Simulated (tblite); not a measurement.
**C₄H₉OP: geometry, infrared bands and NMR shifts**

The runs use tblite 0.8.0 and PySCF 2.14.0, with density-fitted response routines of our own; the level of theory stands in each step. All values are computed, except where a source is named. Atoms count from 0, in the outputs and in this text.

### Step 1. The starting structure

15 atoms, charge 0, multiplicity 1; geometry from: force field or distance geometry start.

Bonds of the start (Å): C0–C1 1.32, C1–P2 1.83, P2–C3 1.83, C3–O4 1.41, O4–C5 1.40, C0–H6 1.10, C0–H7 1.09, C1–H8 1.10, P2–H9 1.46, C3–H10 1.10, C3–H11 1.13, C5–H12 1.10, C5–H13 1.10, C5–H14 1.10.

### Step 2. Relaxing the molecule with GFN2-xTB

Job settings and geometry (Å):

```
{"job": {"kind": "relax", "xc": "GFN2-xTB", "basis": "xTB"}, "charge": 0, "multiplicity": 1}
C     -3.184000     0.019200     0.192700
C     -1.959000    -0.454300     0.018800
P     -0.880500     0.410800    -1.179600
C      0.849600    -0.098800    -0.842900
O      1.343100     0.530100     0.319000
C      2.654200     0.042700     0.445900
H     -3.443900     0.893400    -0.417100
H     -3.889900    -0.427500     0.896300
H     -1.620000    -1.323200     0.595500
H     -1.086500     1.853000    -1.115900
H      1.540200     0.023000    -1.694200
H      0.815400    -1.203600    -0.587100
H      3.176100     0.341400    -0.476500
H      3.105900     0.457300     1.364900
H      2.574900    -1.055400     0.447200
```

The run is started by

```bash
$ OMP_NUM_THREADS=1 python probes_run.py task.json out
```

One launch serves the whole session: the jobs run in the order shown.

**Question.** How long does this first job take on 1 thread of Arm Neoverse N1, shared host, and how much memory does it need?

About 1.1 s, with a peak of 0.18 GiB.
